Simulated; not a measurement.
Ideal-gas functions of BH₄NSi, SMILES `B1N[SiH2]1` at 800 K and 1 bar, from a frequency run at PBE0-D4/def2-TZVP.

Molar mass 56.94 g/mol, point group Cs (symmetry number 1), electronic degeneracy 1, moments of inertia 18.858, 52.168, 65.084 u Å². Harmonic wavenumbers (cm⁻¹, unscaled): 457, 618, 619, 666, 668, 767, 840, 878, 974, 1058, 1360, 2217, 2225, 2701, 3595.

Use S(trans) = R[1.5 ln M + 2.5 ln T − 1.1517]; rotational temperatures θ = 24.2544 K / I; S(rot) = R[ln(√π/σ · √(T³/θAθBθC)) + 1.5]; for each mode x = 1.438777 ν̃/T, S = R[x/(eˣ − 1) − ln(1 − e⁻ˣ)] and H = RT x/(eˣ − 1); 1 cm⁻¹ = 0.0119627 kJ/mol; R = 8.31446 J/(mol·K).

Q: By hand: the entropy, in J/(mol·K).

A: Translation 179.8. Rotation: θ = 1.2862, 0.4649, 0.3727 K, giving 106.8. Vibration, mode by mode: 10.18, 7.85, 7.84, 7.29, 7.27, 6.27, 5.63, 5.33, 4.64, 4.12, 2.68, 0.78, 0.77, 0.38, 0.10, in all 71.1. Electronic 0.0. Sum 357.7 J/(mol·K).

Q: By hand: H − E and G − E in kJ/mol, counted from the electronic energy.

A: Zero-point energy ½ × 19643 × 0.0119627 = 117.5; thermal vibration 34.6; translation, rotation and pV give 4 RT = 26.6. H − E = 178.7 kJ/mol, and G − E = 178.7 − 800 × 357.7/1000 = -107.5 kJ/mol.

Vibration gives 20 % of the entropy.

Wall times of runs on this molecule (7 atoms): PBE0-D4/def2-TZVP relaxation, 14 s; PBE0-D4/def2-TZVP vibrational analysis, 46 s. They ran on 2 threads of Arm Neoverse V1. The hosts were shared, so the times are rough. The program was a development build.
